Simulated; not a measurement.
The same path of C2H4FNS (9 atoms, charge 0, multiplicity 1) was run 3 times with different band settings. The coordinate that changes most is the dihedral H7–N1–C2–S3.

Level of theory: RKS B3LYP-D4/6-31G* in the program.

Relaxed end points:

```xyz
9
Properties=species:S:1:pos:R:3
N -1.286 -0.250 0.196
C -0.093 0.225 0.567
S 0.252 0.964 2.012
C 0.993 0.036 -0.474
F 0.501 -0.601 -1.617
H -1.397 -0.686 -0.710
H -2.075 -0.172 0.823
H 1.798 -0.574 -0.053
H 1.396 1.011 -0.762
```

```xyz
9
Properties=species:S:1:pos:R:3
N -1.287 -0.249 0.196
C -0.093 0.224 0.568
S 0.252 0.962 2.013
C 0.993 0.035 -0.474
F 0.501 -0.602 -1.616
H -2.076 -0.170 0.822
H -1.397 -0.684 -0.711
H 1.799 -0.574 -0.053
H 1.395 1.011 -0.762
```

Common settings: spring 5.0 eV/Å²; optimiser quadratic models (default); start path IDPP; force threshold 0.03 eV/Å; end points relaxed.

| run | movable images | climbing image | iteration limit |
| --- | --- | --- | --- |
| 1 | 5 | yes | 50 |
| 2 | 1 | no | 60 |
| 3 | 8 | no | 46 |

Q: What does each run give, and how far can it be trusted?

A: Run 1: converged after 12 iterations, highest image 1.134 eV above the first end. A vibrational analysis at the climbing image gives one clearly imaginary mode, 518i cm⁻¹, and a faint second one (20i cm⁻¹) that may be numerical noise or a soft torsion: probably a first-order saddle point.
Run 2: converged after 12 iterations, highest image 1.134 eV above the first end. The dihedral H7–N1–C2–S3 jumps by 125° between images 0 and 1, so the path isn't resolved there. No image climbed, so the highest image needn't sit at the top of the path. So few images can step over the top or miss a turn of the path.
Run 3: converged after 12 iterations, highest image 1.105 eV above the first end. No image climbed, so the highest image needn't sit at the top of the path.

Wall time of the runs: B3LYP-D4/6-31G* relaxation (2 runs, 9 atoms), 27 s each; B3LYP-D4/6-31G* vibrational analysis, 2 min; B3LYP-D4/6-31G* path search (3 runs, 9 atoms), 47 s to 5.3 min each. They ran on one thread of Arm Neoverse V2. Launch command: `dft run input.yaml --threads 1 --pin off --max-ram 2048MiB --backend cpu --events-out ev --progress --plain --runs-dir out`. The times give a sense of scale, and aren't a controlled comparison. The hosts were shared, so the times are rough. The program was a development build.
